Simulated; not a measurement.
Input for the program: R-PBE0/def2-TZVPP on CH4O (SMILES CO).

Input:
```yaml
crystal:
  periodic: [false, false, false]
  atoms:
    - {symbol: C, position_ang: [-0.62319478, 0.15358957, 0.14918242]}
    - {symbol: O, position_ang: [0.67441473, -0.24578234, -0.22750303]}
    - {symbol: H, position_ang: [-0.79602347, 0.04955884, 1.22672213]}
    - {symbol: H, position_ang: [-1.32283529, -0.50104606, -0.36997484]}
    - {symbol: H, position_ang: [-0.84366017, 1.18688191, -0.14319730]}
    - {symbol: H, position_ang: [1.30820747, 0.31669053, 0.21742940]}
basis:
  gaussian:
    orbitals: def2-TZVPP
hamiltonian:
  xc: {name: PBE0}
accuracy: high
phonons: {}
scf: {lower_state_search: off}
```

The log:

```
WARN dft: RAYON_NUM_THREADS=1 ignored (pool sized by the plan → 1); use --threads N
Functional definition: PBE0
these checks for a lower state are left out or cut short: stability, starts, cluster_reference, orbital_swaps, neighbouring_geometries, increment
integrals: 0.19 GiB planned
2237 factors; integrals over basis functions are off by at most 2.2e-9 eV
mean field: 0.49 GiB planned
mean field evaluation 1: about -3142.3648 eV, gradient 4.8e1 eV
mean field evaluation 2: about -3139.4375 eV, gradient 6.3e1 eV
mean field evaluation 4: about -3146.7122 eV, gradient 2.2e0 eV
mean field evaluation 8: about -3146.7215 eV, gradient 3.1e-2 eV
mean field evaluation 16: about -3146.7215 eV, gradient 1.6e-7 eV
mean field -3146.72151432 eV, -115.6398827266 hartree, gradient 2.5e-8 eV, S^2 0.000000; 0 other end points of the search recorded, 0 dependent functions left out
the calculation of the forces begins
reference -3146.72151648 eV, -115.6398828062 hartree; 9, 9 occupied and 109, 109 virtual orbitals, 2237 factors
these checks for a lower state are left out or cut short: stability, starts, cluster_reference, orbital_swaps, neighbouring_geometries, increment
integrals: 0.19 GiB planned
2237 factors; integrals over basis functions are off by at most 2.2e-9 eV
mean field: 0.49 GiB planned
mean field -3146.72133895 eV, -115.6398762821 hartree, gradient 4.6e-8 eV, S^2 0.000000; 0 other end points of the search recorded, 0 dependent functions left out
the calculation of the forces begins
reference -3146.72134112 eV, -115.6398763617 hartree; 9, 9 occupied and 109, 109 virtual orbitals, 2237 factors
these checks for a lower state are left out or cut short: stability, starts, cluster_reference, orbital_swaps, neighbouring_geometries, increment
integrals: 0.19 GiB planned
2237 factors; integrals over basis functions are off by at most 2.1e-9 eV
mean field: 0.49 GiB planned
mean field evaluation 32: about -3146.7213 eV, gradient 4.7e-8 eV
mean field -3146.72133807 eV, -115.6398762498 hartree, gradient 4.7e-8 eV, S^2 0.000000; 0 other end points of the search recorded, 0 dependent functions left out
the calculation of the forces begins
reference -3146.72134024 eV, -115.6398763294 hartree; 9, 9 occupied and 109, 109 virtual orbitals, 2237 factors
these checks for a lower state are left out or cut short: stability, starts, cluster_reference, orbital_swaps, neighbouring_geometries, increment
integrals: 0.19 GiB planned
2237 factors; integrals over basis functions are off by at most 2.2e-9 eV
mean field: 0.49 GiB planned
mean field -3146.72135197 eV, -115.6398767607 hartree, gradient 6.2e-8 eV, S^2 0.000000; 0 other end points of the search recorded, 0 dependent functions left out
the calculation of the forces begins
reference -3146.72135414 eV, -115.6398768403 hartree; 9, 9 occupied and 109, 109 virtual orbitals, 2237 factors
these checks for a lower state are left out or cut short: stability, starts, cluster_reference, orbital_swaps, neighbouring_geometries, increment
integrals: 0.19 GiB planned
2237 factors; integrals over basis functions are off by at most 2.2e-9 eV
mean field: 0.49 GiB planned
mean field -3146.72135138 eV, -115.6398767388 hartree, gradient 5.1e-8 eV, S^2 0.000000; 0 other end points of the search recorded, 0 dependent functions left out
the calculation of the forces begins
reference -3146.72135354 eV, -115.6398768184 hartree; 9, 9 occupied and 109, 109 virtual orbitals, 2237 factors
these checks for a lower state are left out or cut short: stability, starts, cluster_reference, orbital_swaps, neighbouring_geometries, increment
integrals: 0.19 GiB planned
2237 factors; integrals over basis functions are off by at most 2.2e-9 eV
mean field: 0.49 GiB planned
mean field -3146.72137723 eV, -115.6398776890 hartree, gradient 5.0e-8 eV, S^2 0.000000; 0 other end points of the search recorded, 0 dependent functions left out
the calculation of the forces begins
reference -3146.72137940 eV, -115.6398777686 hartree; 9, 9 occupied and 109, 109 virtual orbitals, 2237 factors
these checks for a lower state are left out or cut short: stability, starts, cluster_reference, orbital_swaps, neighbouring_geometries, increment
integrals: 0.19 GiB planned
2237 factors; integrals over basis functions are off by at most 2.2e-9 eV
mean field: 0.49 GiB planned
mean field -3146.72137810 eV, -115.6398777208 hartree, gradient 4.1e-8 eV, S^2 0.000000; 0 other end points of the search recorded, 0 dependent functions left out
the calculation of the forces begins
reference -3146.72138026 eV, -115.6398778004 hartree; 9, 9 occupied and 109, 109 virtu
[...]
rals over basis functions are off by at most 2.2e-9 eV
mean field: 0.49 GiB planned
mean field -3146.72149880 eV, -115.6398821565 hartree, gradient 1.3e-8 eV, S^2 0.000000; 0 other end points of the search recorded, 0 dependent functions left out
the calculation of the forces begins
reference -3146.72150097 eV, -115.6398822360 hartree; 9, 9 occupied and 109, 109 virtual orbitals, 2237 factors
these checks for a lower state are left out or cut short: stability, starts, cluster_reference, orbital_swaps, neighbouring_geometries, increment
integrals: 0.19 GiB planned
2237 factors; integrals over basis functions are off by at most 2.2e-9 eV
mean field: 0.49 GiB planned
mean field -3146.72149859 eV, -115.6398821489 hartree, gradient 1.4e-8 eV, S^2 0.000000; 0 other end points of the search recorded, 0 dependent functions left out
the calculation of the forces begins
reference -3146.72150076 eV, -115.6398822285 hartree; 9, 9 occupied and 109, 109 virtual orbitals, 2237 factors
these checks for a lower state are left out or cut short: stability, starts, cluster_reference, orbital_swaps, neighbouring_geometries, increment
integrals: 0.19 GiB planned
2237 factors; integrals over basis functions are off by at most 2.2e-9 eV
mean field: 0.49 GiB planned
mean field evaluation 96: about -3146.7214 eV, gradient 1.4e-1 eV
mean field -3146.72141786 eV, -115.6398791821 hartree, gradient 2.2e-8 eV, S^2 0.000000; 0 other end points of the search recorded, 0 dependent functions left out
the calculation of the forces begins
reference -3146.72142003 eV, -115.6398792617 hartree; 9, 9 occupied and 109, 109 virtual orbitals, 2237 factors
these checks for a lower state are left out or cut short: stability, starts, cluster_reference, orbital_swaps, neighbouring_geometries, increment
integrals: 0.19 GiB planned
2237 factors; integrals over basis functions are off by at most 2.2e-9 eV
mean field: 0.49 GiB planned
mean field -3146.72141694 eV, -115.6398791481 hartree, gradient 2.2e-8 eV, S^2 0.000000; 0 other end points of the search recorded, 0 dependent functions left out
the calculation of the forces begins
reference -3146.72141910 eV, -115.6398792276 hartree; 9, 9 occupied and 109, 109 virtual orbitals, 2237 factors
these checks for a lower state are left out or cut short: stability, starts, cluster_reference, orbital_swaps, neighbouring_geometries, increment
integrals: 0.19 GiB planned
2237 factors; integrals over basis functions are off by at most 2.2e-9 eV
mean field: 0.49 GiB planned
mean field -3146.72144413 eV, -115.6398801473 hartree, gradient 2.5e-8 eV, S^2 0.000000; 0 other end points of the search recorded, 0 dependent functions left out
the calculation of the forces begins
reference -3146.72144629 eV, -115.6398802269 hartree; 9, 9 occupied and 109, 109 virtual orbitals, 2237 factors
these checks for a lower state are left out or cut short: stability, starts, cluster_reference, orbital_swaps, neighbouring_geometries, increment
integrals: 0.19 GiB planned
2237 factors; integrals over basis functions are off by at most 2.2e-9 eV
mean field: 0.49 GiB planned
mean field -3146.72144507 eV, -115.6398801820 hartree, gradient 2.5e-8 eV, S^2 0.000000; 0 other end points of the search recorded, 0 dependent functions left out
the calculation of the forces begins
reference -3146.72144724 eV, -115.6398802616 hartree; 9, 9 occupied and 109, 109 virtual orbitals, 2237 factors
these checks for a lower state are left out or cut short: stability, starts, cluster_reference, orbital_swaps, neighbouring_geometries, increment
integrals: 0.19 GiB planned
2237 factors; integrals over basis functions are off by at most 2.2e-9 eV
mean field: 0.49 GiB planned
mean field -3146.72148059 eV, -115.6398814874 hartree, gradient 2.2e-8 eV, S^2 0.000000; 0 other end points of the search recorded, 0 dependent functions left out
the calculation of the forces begins
reference -3146.72148276 eV, -115.6398815669 hartree; 9, 9 occupied and 109, 109 virtual orbitals, 2237 factors
these checks for a lower state are left out or cut short: stability, starts, cluster_reference, orbital_swaps, neighbouring_geometries, increment
integrals: 0.19 GiB planned
2237 factors; integrals over basis functions are off by at most 2.2e-9 eV
mean field: 0.49 GiB planned
mean field evaluation 128: about -3146.7215 eV, gradient 9.6e-2 eV
mean field -3146.72148049 eV, -115.6398814835 hartree, gradient 2.2e-8 eV, S^2 0.000000; 0 other end points of the search recorded, 0 dependent functions left out
the calculation of the forces begins
reference -3146.72148265 eV, -115.6398815631 hartree; 9, 9 occupied and 109, 109 virtual orbitals, 2237 factors
these checks for a lower state are left out or cut short: stability, starts, cluster_reference, orbital_swaps, neighbouring_geometries, increment
integrals: 0.19 GiB planned
2237 factors; integrals over basis functions are off by at most 2.2e-9 eV
mean field: 0.49 GiB planned
mean field -3146.72141690 eV, -115.6398791466 hartree, gradient 3.2e-8 eV, S^2 0.000000; 0 other end points of the search recorded, 0 dependent functions left out
the calculation of the forces begins
reference -3146.72141906 eV, -115.6398792261 hartree; 9, 9 occupied and 109, 109 virtual orbitals, 2237 factors
these checks for a lower state are left out or cut short: stability, starts, cluster_reference, orbital_swaps, neighbouring_geometries, increment
integrals: 0.19 GiB planned
2237 factors; integrals over basis functions are off by at most 2.2e-9 eV
mean field: 0.49 GiB planned
mean field -3146.72141631 eV, -115.6398791251 hartree, gradient 3.2e-8 eV, S^2 0.000000; 0 other end points of the search recorded, 0 dependent functions left out
the calculation of the forces begins
reference -3146.72141848 eV, -115.6398792047 hartree; 9, 9 occupied and 109, 109 virtual orbitals, 2237 factors
these checks for a lower state are left out or cut short: stability, starts, cluster_reference, orbital_swaps, neighbouring_geometries, increment
integrals: 0.19 GiB planned
2237 factors; integrals over basis functions are off by at most 2.2e-9 eV
mean field: 0.49 GiB planned
mean field -3146.72147148 eV, -115.6398811524 hartree, gradient 4.6e-8 eV, S^2 0.000000; 0 other end points of the search recorded, 0 dependent functions left out
the calculation of the forces begins
reference -3146.72147364 eV, -115.6398812320 hartree; 9, 9 occupied and 109, 109 virtual orbitals, 2237 factors
these checks for a lower state are left out or cut short: stability, starts, cluster_reference, orbital_swaps, neighbouring_geometries, increment
integrals: 0.19 GiB planned
2237 factors; integrals over basis functions are off by at most 2.2e-9 eV
mean field: 0.49 GiB planned
mean field -3146.72147141 eV, -115.6398811499 hartree, gradient 4.5e-8 eV, S^2 0.000000; 0 other end points of the search recorded, 0 dependent functions left out
the calculation of the forces begins
reference -3146.72147358 eV, -115.6398812295 hartree; 9, 9 occupied and 109, 109 virtual orbitals, 2237 factors
Total energy: -3146.72151648 eV, -115.6398828062 hartree
Atom 0 at    -0.623195     0.153590     0.149182 Å, force     0.000159     0.000086     0.000066 eV/Å
Atom 1 at     0.674415    -0.245782    -0.227503 Å, force    -0.000136    -0.000044    -0.000032 eV/Å
Atom 2 at    -0.796023     0.049559     1.226722 Å, force    -0.000046     0.000036     0.000003 eV/Å
Atom 3 at    -1.322835    -0.501046    -0.369975 Å, force     0.000025    -0.000089    -0.000075 eV/Å
Atom 4 at    -0.843660     1.186882    -0.143197 Å, force    -0.000045     0.000008     0.000036 eV/Å
Atom 5 at     1.308207     0.316691     0.217429 Å, force     0.000042     0.000003     0.000001 eV/Å
Dipole moment:    -0.055716     0.256287     0.214709 e Å
Vibrations: 297.81 1065.10 1107.19 1174.08 1375.66 1477.02 1490.56 1505.94 3005.90 3058.54 3130.67 3900.96 cm⁻¹, zero-point energy 1.400364 eV
Checks for a lower state left out: stability, starts, cluster_reference, orbital_swaps, neighbouring_geometries, increment
```

Self-consistency was reached.

Cost: very roughly 2.0 core-minutes.
